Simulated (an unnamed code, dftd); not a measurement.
Reaction: C2H8Si (SMILES C[SiH2]C) → CH5Si (SMILES C[SiH2], doublet) + CH3 (SMILES [CH3], doublet) (the C-Si bond breaks)
Each species at its own B3LYP-D3(BJ)/def2-TZVP minimum (unnamed code).

Wanted: bond dissociation energy (enthalpy at 298 K, B3LYP-D3(BJ) rigid-rotor harmonic-oscillator terms), in kJ/mol. Open shells are spin-unrestricted; no spin-orbit coupling. Cores are frozen in correlated methods. Rows without X2C or -DK are non-relativistic. CBS(X,Y): correlation extrapolated as X^-3, Hartree-Fock from the larger set (Q,5: extrapolated as (X+1)exp(-9√X)). A bracket is a step between two methods taken in the basis named. Functionals run without relativity, which enters their misses. 'core' is core correlation in cc-pwCVTZ (1s frozen past Ne), 'X2C' scalar relativity in cc-pVTZ-DK, both at CCSD(T).

```
level                                                                                        program  bond dissociation energy (kJ/mol)  difference against the last row
------------------------------------------------------------------------------------  --------------  ---------------------------------  -------------------------------
HF/cc-pV(5+d)Z                                                                               unnamed                              263.1                           -115.5
PBE0/def2-TZVPD                                                                              unnamed                              358.4                            -20.2
r2SCANh-D4/def2-TZVPD                                                                unnamed + dftd4                              346.7                            -31.9
wB97M-V/def2-TZVPD                                                                           unnamed                              383.4                              4.8
MP2/CBS(cc-pV(Q+d)Z,cc-pV(5+d)Z)                                                             unnamed                              391.3                             12.7
CCSD/cc-pV(T+d)Z                                                                             unnamed                              359.6                            -19.0
CCSD/CBS(cc-pV(T+d)Z,cc-pV(Q+d)Z)                                                            unnamed                              369.0                             -9.6
CCSDT(Q)/cc-pV(D+d)Z                                                                         unnamed                              351.7                            -26.9
CCSD(T)/CBS(cc-pV(Q+d)Z,cc-pV(5+d)Z) + [CCSDT(Q) - CCSD(T)]/cc-pV(D+d)Z + core + X2C         unnamed                              378.6                              0.0
```
